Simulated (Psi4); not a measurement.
# C4H9Cl (1-chlorobutane) at CCSD/6-31G(d) (spherical functions)

Aim: the energy change on altering one bond length of C4H9Cl (1-chlorobutane) at CCSD/6-31G* (spherical functions), from 2 runs. 

The results are computed with Psi4 1.11.

1 further run of the same task is left out (set aside as unsound or not needed).

### Step 1. The system as given

C4H9Cl has 14 atoms, charge 0, and is taken as a singlet. As SMILES, `CCCCCl`. The shape is that of a PBE0-D4/def2-TZVP optimisation. This is one conformer, not always the lowest.

Bond lengths: C1–C2 1.518 Å, C2–C3 1.519 Å, C3–C4 1.510 Å, C4–Cl5 1.790 Å, C1–H6 1.094 Å, C1–H7 1.093 Å, C1–H8 1.092 Å, C2–H9 1.094 Å, C2–H10 1.096 Å, C3–H11 1.095 Å, C3–H12 1.098 Å, C4–H13 1.091 Å, C4–H14 1.089 Å. Some angles: C1–C2–C3 112.5°, C2–C3–C4 114.4°, C3–C4–Cl5 112.2°, C1–C2–H9 109.9°, C1–C2–H10 109.8°, C3–C2–H9 109.1°, C3–C2–H10 109.1°, C2–C1–H6 111.4°, C2–C1–H7 111.1°, C2–C1–H8 111.4°.

### Step 2. A single-point energy at CCSD/6-31G(d) (spherical functions)

job.dat

```
memory 1600 mb

molecule molecule1 {
  0 1
  C     -1.524400     0.759500     0.972100
  C     -0.619100     0.408500    -0.195200
  C      0.553200    -0.463500     0.220100
  C      1.473800    -0.851500    -0.912800
  Cl     2.323200     0.561500    -1.610000
  H     -1.939800    -0.138700     1.438100
  H     -0.976300     1.307300     1.743600
  H     -2.360800     1.385100     0.653500
  H     -0.238300     1.323100    -0.658700
  H     -1.195700    -0.111200    -0.969500
  H      1.135500     0.036600     1.001100
  H      0.177600    -1.396000     0.661200
  H      0.925600    -1.313600    -1.734800
  H      2.252500    -1.536300    -0.579900
  units angstrom
  symmetry c1
}

set {
  basis 6-31G*
  puream true
  e_convergence 1e-09
  d_convergence 1e-08
  scf_type pk
  num_frozen_docc 9
}

energy('ccsd')
```

Launch:

```sh
psi4 job.dat job.out -n 1
```

job.out:

```text
[...]
  Running in c1 symmetry.
[...]
  Nuclear repulsion =  225.422265171395651
[...]
  Multiplicity = 1
[...]
  Nalpha       = 25
  Nbeta        = 25
[...]
    Number of basis functions: 92
[...]
   @RHF iter   1:  -616.09768314436531   -5.66873e-01   4.07750e-03 ADIIS/DIIS
[...]
   @RHF iter  11:  -616.19746393863954   -3.75167e-12   5.73124e-09 DIIS
[...]
    Orbital Energies [Eh]
    ---------------------
    Doubly Occupied:
       1A   -104.797623     2A    -11.287861     3A    -11.233301
       4A    -11.221567     5A    -11.214063     6A    -10.537303
       7A     -8.005797     8A     -8.002608     9A     -8.002554
      10A     -1.143178    11A     -1.064296    12A     -0.973174
      13A     -0.863095    14A     -0.796999    15A     -0.654766
      16A     -0.631233    17A     -0.605840    18A     -0.577553
      19A     -0.542293    20A     -0.511144    21A     -0.497489
      22A     -0.481668    23A     -0.473477    24A     -0.427577
      25A     -0.424774
[...]
  @RHF Final Energy:  -616.19746393863954
   => Energetics <=
    Nuclear Repulsion Energy =            225.4222651713956509
    One-Electron Energy =               -1293.2969946635157612
    Two-Electron Energy =                 451.6772655534806518
    Total Energy =                       -616.1974639386395438
[...]
 Multipole Moments:
 ------------------------------------------------------------------------------------
     Multipole            Electronic (a.u.)      Nuclear  (a.u.)        Total (a.u.)
 ------------------------------------------------------------------------------------
 L = 1.  Multiply by 2.5417464519 to convert [e a0] to [Debye]
 Dipole X            :         10.0402517          -10.5497693           -0.5095176
 Dipole Y            :          1.7255494           -2.3539118           -0.6283624
 Dipole Z            :         -6.9134041            7.3216553            0.4082512
 Magnitude           :                                                    0.9061548
[...]
      * MP2 total energy                      = -616.846803722607433
[...]
      * CCSD total energy                     = -616.910528811118070
[...]
```

It took 19 s on 1 thread of AMD EPYC 9R45 (Zen 5), shared host; peak memory 0.61 GiB.

### Step 3. The distorted shape, same level

calc.dat

```
memory 1600 mb

molecule molecule1 {
  0 1
  C
  C 1 r2
  C 2 r3 1 a3
  C 3 r4 2 a4 1 d4
  Cl 4 r5 3 a5 2 d5
  H 1 r6 2 a6 3 d6
  H 1 r7 6 a7 2 d7
  H 1 r8 7 a8 6 d8
  H 2 r9 1 a9 8 d9
  H 2 r10 9 a10 3 d10
  H 3 r11 4 a11 5 d11
  H 3 r12 11 a12 4 d12
  H 4 r13 3 a13 11 d13
  H 4 r14 13 a14 3 d14

  r2 = 1.518341
  r3 = 1.518929
  a3 = 112.5003
  r4 = 1.510467
  a4 = 114.38025
  d4 = 179.34056
  r5 = 1.79001
  a5 = 112.24541
  d5 = 65.49201
  r6 = 1.422
  a6 = 111.35415
  d6 = -59.69839
  r7 = 1.093486
  a7 = 107.52628
  d7 = -121.87811
  r8 = 1.091992
  a8 = 107.62386
  d8 = 115.76375
  r9 = 1.093771
  a9 = 109.88104
  d9 = 58.3006
  r10 = 1.096401
  a10 = 106.27113
  d10 = -117.47746
  r11 = 1.09505
  a11 = 109.15638
  d11 = -58.31224
  r12 = 1.097816
  a12 = 106.45642
  d12 = 115.12496
  r13 = 1.090754
  a13 = 111.57618
  d13 = -177.41267
  r14 = 1.089104
  a14 = 108.86357
  d14 = 123.59614
  symmetry c1
  no_reorient
  no_com
}

set basis 6-31G*
set puream true
set e_convergence 1e-09
set d_convergence 1e-08
set scf_type pk
set num_frozen_docc 9

E = energy("ccsd")
print_variables()
```

Launch:

```sh
psi4 -i calc.dat -o calc.out -n 1
```

calc.out:

```text
[...]
  Running in c1 symmetry.
[...]
  Nuclear repulsion =  224.315990925756552
[...]
  Multiplicity = 1
[...]
  Nalpha       = 25
  Nbeta        = 25
[...]
    Number of basis functions: 92
[...]
   @RHF iter   1:  -616.05308055678290   -7.04335e-01   4.03264e-03 ADIIS/DIIS
[...]
   @RHF iter  11:  -616.15573619274448   -7.27596e-12   7.14333e-09 DIIS
[...]
    Orbital Energies [Eh]
    ---------------------
    Doubly Occupied:
       1A   -104.798901     2A    -11.288974     3A    -11.252144
       4A    -11.234464     5A    -11.227243     6A    -10.538600
       7A     -8.007091     8A     -8.003906     9A     -8.003852
      10A     -1.144581    11A     -1.064274    12A     -0.969397
      13A     -0.856413    14A     -0.794685    15A     -0.652204
      16A     -0.633502    17A     -0.610439    18A     -0.562368
      19A     -0.545905    20A     -0.503919    21A     -0.492855
      22A     -0.484145    23A     -0.450099    24A     -0.428799
      25A     -0.424064
[...]
  @RHF Final Energy:  -616.15573619274448
   => Energetics <=
    Nuclear Repulsion Energy =            224.3159909257565516
    One-Electron Energy =               -1290.9978061054525824
    Two-Electron Energy =                 450.5260789869515747
    Total Energy =                       -616.1557361927444845
[...]
 Multipole Moments:
 ------------------------------------------------------------------------------------
     Multipole            Electronic (a.u.)      Nuclear  (a.u.)        Total (a.u.)
 ------------------------------------------------------------------------------------
 L = 1.  Multiply by 2.5417464519 to convert [e a0] to [Debye]
 Dipole X            :         -6.0319347            6.6157109            0.5837762
 Dipole Y            :         -0.5472401            0.3400290           -0.2072110
 Dipole Z            :         11.1003647          -11.4771315           -0.3767668
 Magnitude           :                                                    0.7250408
[...]
      * MP2 total energy                      = -616.808721677101289
[...]
      * CCSD total energy                     = -616.874812919351484
[...]
```

Run time: 18 s. Hardware: 1 thread of AMD EPYC 9R45 (Zen 5), shared host; peak memory 0.61 GiB.

### Step 4. What came out

Level: CCSD/6-31G* (spherical functions), 9 core orbitals frozen.

```
                                                         quantity          value
                                        first shape: total energy  -616.91053 Eh
                 first shape: HOMO energy (Hartree–Fock orbitals)      -11.56 eV
                 first shape: LUMO energy (Hartree–Fock orbitals)        5.52 eV
               first shape: HOMO–LUMO gap (Hartree–Fock orbitals)       17.07 eV
         first shape: correlation energy (9 core orbitals frozen)     -713.1 mEh
                                       first shape: T1 diagnostic          0.008
                                    distorted shape: total energy  -616.87481 Eh
             distorted shape: HOMO energy (Hartree–Fock orbitals)      -11.54 eV
             distorted shape: LUMO energy (Hartree–Fock orbitals)        5.49 eV
           distorted shape: HOMO–LUMO gap (Hartree–Fock orbitals)       17.02 eV
     distorted shape: correlation energy (9 core orbitals frozen)     -719.1 mEh
                                   distorted shape: T1 diagnostic          0.009
energy change with the C1–H6 bond stretched from 1.094 to 1.422 Å       0.972 eV
```

**Reading.** With the C1–H6 bond stretched from 1.094 to 1.422 Å the energy rises by 0.97 eV (93.8 kJ/mol). The first shape isn't relaxed at this level, so the change isn't measured from a minimum.
